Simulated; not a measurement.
Input file for the program: R-CCSD(T)/aug-cc-pV(D+d)Z on H2S (SMILES S) with ghost functions. Files ending in .json are basis or fitting sets from the Basis Set Exchange.

Input:
```yaml
crystal:
  periodic: [false, false, false]
  atoms:
    - {symbol: S, position_ang: [-1.01864321, 0.17603342, -0.21559395]}
    - {symbol: H, position_ang: [0.06164805, 0.84854057, -0.64360260]}
    - {symbol: H, position_ang: [-0.30103800, -0.53718022, 0.66928767]}
basis:
  gaussian:
    orbitals: aug-cc-pV_D+d_Z.json
    ghost_atoms:
      - {symbol: C, position_ang: [-0.01680679, 0.31774711, 3.50778987]}
      - {symbol: F, position_ang: [0.52163379, -0.74388604, 2.77745260]}
      - {symbol: H, position_ang: [0.80414017, 0.89192888, 3.93736109]}
      - {symbol: H, position_ang: [-0.60481034, 0.93756225, 2.83113148]}
      - {symbol: H, position_ang: [-0.64765985, -0.09133875, 4.29693803]}
magnetization: {spin_polarized: false}
correlation: {method: ccsd_t, electrons: outside_noble_gas}
scf: {lower_state_search: off}
```

It printed:

```
WARN dft: RAYON_NUM_THREADS=2 ignored (pool sized by the plan → 2); use --threads N
Functional definition: HF
these checks for a lower state are left out or cut short: stability, starts, cluster_reference, orbital_swaps, neighbouring_geometries, increment
integrals: 0.20 GiB planned
981 factors; integrals over basis functions are off by at most 9.8e-4 eV
mean field: 0.23 GiB planned
mean field evaluation 1: about -10848.6760 eV, gradient 1.1e1 eV
mean field evaluation 2: about -10848.6759 eV, gradient 1.1e1 eV
mean field evaluation 4: about -10849.2308 eV, gradient 1.3e0 eV
mean field evaluation 8: about -10849.2437 eV, gradient 4.9e-4 eV
mean field -10849.24367464 eV, -398.7023511616 hartree, gradient 1.7e-6 eV, S^2 0.000000; 0 other end points of the search recorded, 0 dependent functions left out
5 core orbitals not correlated
reference -10849.24367464 eV, -398.7023511616 hartree; 4, 4 occupied and 114, 114 virtual orbitals, 981 factors
second order -4.27738916 eV of doubles, -0.00000000 eV of singles
coupled cluster: 0.54 GiB planned
cycle   1  -4.76075129 eV  change   -4.8e-1 eV  update   4.9e-2
cycle   2  -4.91701233 eV  change   -1.6e-1 eV  update   1.6e-2
cycle   3  -4.92708982 eV  change   -1.0e-2 eV  update   3.9e-3
cycle   4  -4.92669650 eV  change    3.9e-4 eV  update   1.1e-3
cycle   5  -4.92631498 eV  change    3.8e-4 eV  update   3.0e-4
cycle   6  -4.92624465 eV  change    7.0e-5 eV  update   1.0e-4
cycle   7  -4.92624266 eV  change    2.0e-6 eV  update   3.4e-5
cycle   8  -4.92624522 eV  change   -2.6e-6 eV  update   1.2e-5
cycle   9  -4.92624349 eV  change    1.7e-6 eV  update   4.2e-6
perturbative correction -0.14303199 eV, -0.0052563288 hartree
Total energy: -10854.31295012 eV, -398.8886435994 hartree
Checks for a lower state left out: stability, starts, cluster_reference, orbital_swaps, neighbouring_geometries, increment
```

The calculation finished and met its thresholds.

Cost: around 8 core-seconds (rough).
